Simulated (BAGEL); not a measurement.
# C2H3O+ (SMILES CC#[O+]) at HF/def2-TZVP (density fitting with qzvpp-jkfit)

What is the energy change on altering one bond length of C2H3O+ at HF/def2-TZVP (density fitting with qzvpp-jkfit)? 

The results are computed with BAGEL 1.2.2.

6 further runs of the same task are left out: 4 that didn't finish, 2 set aside as unsound or not needed.

## Step 1: The system as given

The species is C2H3O+ (6 atoms), meant as a singlet with charge +1. As SMILES, `CC#[O+]`. The shape is that of a PBE0-D4/def2-TZVP optimisation.

Bond lengths: C1–C2 1.418 Å, C2–O3 1.111 Å, C1–H4 1.098 Å, C1–H5 1.098 Å, C1–H6 1.098 Å. Angles: C1–C2–O3 180.0°, C2–C1–H4 108.3°, C2–C1–H5 108.3°, C2–C1–H6 108.3°, H4–C1–H5 110.6°, H4–C1–H6 110.6°, H5–C1–H6 110.6°.

## Step 2: The energy at HF/def2-TZVP (density fitting with qzvpp-jkfit)

hf.json reads:

```json
{ "bagel" : [

{
  "title" : "molecule",
  "basis" : "def2-tzvp.json",
  "df_basis" : "qzvpp-jkfit",
  "angstrom" : true,
  "geometry" : [
    { "atom" : "C", "xyz" : [   -0.321600,    0.308400,   -0.192600 ] },
    { "atom" : "C", "xyz" : [    0.617700,   -0.592600,    0.370000 ] },
    { "atom" : "O", "xyz" : [    1.353900,   -1.298000,    0.810700 ] },
    { "atom" : "H", "xyz" : [   -0.073700,    0.447100,   -1.253200 ] },
    { "atom" : "H", "xyz" : [   -1.324100,   -0.126000,   -0.083500 ] },
    { "atom" : "H", "xyz" : [   -0.252100,    1.261200,    0.348500 ] }
  ]
},
{
  "title" : "hf",
  "charge" : 1
},
{
  "title" : "print",
  "file" : "orbitals.molden",
  "orbitals" : true
}

]}
```

The basis set def2-TZVP is read from a file made from the Basis Set Exchange's data (not shown).

Launch:

```
$ BAGEL_NUM_THREADS=1 BAGEL hf.json > hf.out
```

The program printed:

```text
* using 1 threads per process

  ===============================================================
  ===============================================================

  *** Geometry ***

  { "atom" : "C", "xyz" : [     -0.607736,      0.582792,     -0.363961 ] },
  { "atom" : "C", "xyz" : [      1.167284,     -1.119852,      0.699199 ] },
  { "atom" : "O", "xyz" : [      2.558500,     -2.452865,      1.532001 ] },
  { "atom" : "H", "xyz" : [     -0.139273,      0.844897,     -2.368205 ] },
  { "atom" : "H", "xyz" : [     -2.502186,     -0.238105,     -0.157792 ] },
  { "atom" : "H", "xyz" : [     -0.476400,      2.383323,      0.658570 ] },

  Number of auxiliary basis functions:      281

  Since a DF basis is specified, we compute 2- and 3-index integrals:
    o Being stored without compression. Storage requirement is 0.028 GB

  Number of basis functions:      111
  Number of electrons      :       23

    * METHOD: MOLECULE                             0.10

  *** RHF ***

  === Nuclear Repulsion ===
    64.7081351601

      * DIIS with orbital gradients will be used.

  === RHF iteration (def2-tzvp.json) ===
      0       -151.94783111          0.02131888           0.03
      1       -152.01688883          0.01891903           0.03
      2       -152.12022252          0.00220058           0.03
      3       -152.12251528          0.00064899           0.03
      4       -152.12270107          0.00013866           0.03
      5       -152.12271523          0.00003604           0.03
      6       -152.12271603          0.00001041           0.03
      7       -152.12271609          0.00000273           0.03
      8       -152.12271609          0.00000039           0.03
      9       -152.12271609          0.00000020           0.03
     10       -152.12271609          0.00000006           0.03
     11       -152.12271609          0.00000002           0.03
     12       -152.12271609          0.00000000           0.03
    * SCF iteration converged.

    * Permanent dipole moment:
           (    0.782552,    -0.749945,     0.468511) a.u.

    * METHOD: HF                                   0.47

    * METHOD: PRINT                                0.02

  ===============================================================
```

Wall time 0.77 s (1 thread of Arm Neoverse V2, shared host).

## Step 3: The distorted shape, same level

calc.json reads:

```json
{ "bagel": [

{
  "title": "molecule",
  "basis": "def2-tzvp.json",
  "df_basis": "qzvpp-jkfit",
  "angstrom": true,
  "geometry": [
    { "atom": "C", "xyz": [      -0.332024,       0.165496,      -0.273756 ] },
    { "atom": "C", "xyz": [       0.607276,      -0.735504,       0.288844 ] },
    { "atom": "O", "xyz": [       1.343476,      -1.440904,       0.729544 ] },
    { "atom": "H", "xyz": [      -0.084124,       0.304196,      -1.334356 ] },
    { "atom": "H", "xyz": [      -1.334524,      -0.268904,      -0.164656 ] },
    { "atom": "H", "xyz": [      -0.252100,       1.261200,       0.348500 ] }
  ]
},

{ "title": "hf", "charge": 1 },

{ "title": "print", "file": "orbitals.molden", "orbitals": true }

]}
```

The basis set def2-TZVP is read from a file made from the Basis Set Exchange's data (not shown).

Launch:

```
$ BAGEL_NUM_THREADS=1 BAGEL calc.json > calc.out
```

The program printed:

```text
* using 1 threads per process

  ===============================================================
  ===============================================================

  *** Geometry ***

  { "atom" : "C", "xyz" : [     -0.627434,      0.312742,     -0.517324 ] },
  { "atom" : "C", "xyz" : [      1.147585,     -1.389901,      0.545836 ] },
  { "atom" : "O", "xyz" : [      2.538802,     -2.722914,      1.378638 ] },
  { "atom" : "H", "xyz" : [     -0.158971,      0.574847,     -2.521567 ] },
  { "atom" : "H", "xyz" : [     -2.521885,     -0.508155,     -0.311155 ] },
  { "atom" : "H", "xyz" : [     -0.476400,      2.383323,      0.658570 ] },

  Number of auxiliary basis functions:      281

  Since a DF basis is specified, we compute 2- and 3-index integrals:
    o Being stored without compression. Storage requirement is 0.028 GB

  Number of basis functions:      111
  Number of electrons      :       23

    * METHOD: MOLECULE                             0.10

  *** RHF ***

  === Nuclear Repulsion ===
    64.1532462393

      * DIIS with orbital gradients will be used.

  === RHF iteration (def2-tzvp.json) ===
      0       -151.93210140          0.02111384           0.03
      1       -152.00028461          0.01903179           0.03
      2       -152.10534160          0.00214942           0.03
      3       -152.10762830          0.00062440           0.03
      4       -152.10780462          0.00013724           0.03
      5       -152.10781838          0.00003693           0.03
      6       -152.10781922          0.00001110           0.03
      7       -152.10781929          0.00000275           0.03
      8       -152.10781930          0.00000043           0.03
      9       -152.10781930          0.00000017           0.03
     10       -152.10781930          0.00000009           0.03
     11       -152.10781930          0.00000004           0.03
     12       -152.10781930          0.00000002           0.03
     13       -152.10781930          0.00000001           0.03
    * SCF iteration converged.

    * Permanent dipole moment:
           (    0.797424,    -0.816502,     0.451797) a.u.

    * METHOD: HF                                   0.48

    * METHOD: PRINT                                0.02

  ===============================================================
```

It took 0.76 s on 1 thread of Arm Neoverse V2, shared host.

## Step 4: Summary of results

Level: HF/def2-TZVP (density fitting with qzvpp-jkfit).

| quantity | value |
| --- | --- |
| first shape: total energy | -152.12272 Eh |
| first shape: HOMO energy | -22.98 eV |
| first shape: LUMO energy | -3.69 eV |
| first shape: HOMO–LUMO gap | 19.29 eV |
| distorted shape: total energy | -152.10782 Eh |
| distorted shape: HOMO energy | -22.05 eV |
| distorted shape: LUMO energy | -3.88 eV |
| distorted shape: HOMO–LUMO gap | 18.18 eV |
| energy change with the C1–H6 bond stretched from 1.098 to 1.263 Å | 0.405 eV |

What this shows: With the C1–H6 bond stretched from 1.098 to 1.263 Å the energy rises by 0.41 eV (9.3 kcal/mol). The first shape isn't relaxed at this level, so the change isn't measured from a minimum.
